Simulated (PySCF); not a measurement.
PySCF input:

```python
from pyscf import gto, scf, dft

mol = gto.M(
    atom='''
    C     0.00053452    0.00126565    0.33943617
    H     0.00225136    0.00533085    1.42969220
    F     0.00598628    1.25541479   -0.13307438
    F     1.08434551   -0.63379114   -0.12772827
    F    -1.09093829   -0.62305973   -0.12434282
    ''',
    basis='def2-tzvpd',
    charge=0,
    spin=0,
    verbose=4,
)

mf = dft.RKS(mol, xc='pw6b95').density_fit(auxbasis='def2-universal-jkfit')
mf.grids.level = 3
mf.conv_tol = 1e-9
mf.max_cycle = 100
mf.max_memory = 1500
mf.kernel()
if not mf.converged:
    mf = mf.newton()
    mf.kernel(mf.make_rdm1())
mf.analyze()
```

Predict the final energy.

-338.75406 Eh (PW6B95/def2-TZVPD).
